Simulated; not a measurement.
Job for the program: U-SVWN5/def2-TZVPP on C4H6 (SMILES C=CC=C), 2S+1 = 3, a spin state set in the input, which need not be the lowest.

Input:
```yaml
crystal:
  periodic: [false, false, false]
  atoms:
    - {symbol: C, position_ang: [1.35753252, 1.18526925, 0.65188584]}
    - {symbol: C, position_ang: [0.47205796, 0.05182959, 0.48099576]}
    - {symbol: C, position_ang: [-0.47205796, -0.05182959, -0.48099576]}
    - {symbol: C, position_ang: [-1.35753252, -1.18526925, -0.65188584]}
    - {symbol: H, position_ang: [1.29829342, 2.03568923, -0.01328067]}
    - {symbol: H, position_ang: [2.09111519, 1.20369145, 1.44320246]}
    - {symbol: H, position_ang: [0.58383353, -0.76955646, 1.18327283]}
    - {symbol: H, position_ang: [-0.58383353, 0.76955646, -1.18327283]}
    - {symbol: H, position_ang: [-2.09111519, -1.20369145, -1.44320246]}
    - {symbol: H, position_ang: [-1.29829342, -2.03568923, 0.01328067]}
basis:
  gaussian:
    orbitals: def2-TZVPP
hamiltonian:
  xc: {name: SVWN5}
magnetization: {spin_polarized: true, initial_magnetization: 2}
```

Output:

```
WARN dft: RAYON_NUM_THREADS=2 ignored (pool sized by the plan → 2); use --threads N
Functional definition: SVWN5
integrals: 0.09 GiB planned
1074 factors; their error is unknown
mean field: 1.00 GiB planned
mean field evaluation 1: about -4191.1238 eV, gradient 4.9e1 eV
mean field evaluation 2: about -4176.8207 eV, gradient 7.0e1 eV
mean field evaluation 4: about -4203.0784 eV, gradient 7.2e0 eV
mean field evaluation 8: about -4203.3022 eV, gradient 4.1e-2 eV
mean field evaluation 16: about -4203.3022 eV, gradient 3.2e-5 eV
mean field -4203.30219124 eV, -154.4685064276 hartree, gradient 2.7e-5 eV, S^2 2.003533; 0 other end points of the search recorded, 0 dependent functions left out
reference -4203.30222800 eV, -154.4685077783 hartree; 16, 14 occupied and 192, 194 virtual orbitals, 1074 factors
Total energy: -4203.30222800 eV, -154.4685077783 hartree
```

Self-consistency was reached.

Cost: around 2.0 core-seconds (rough).
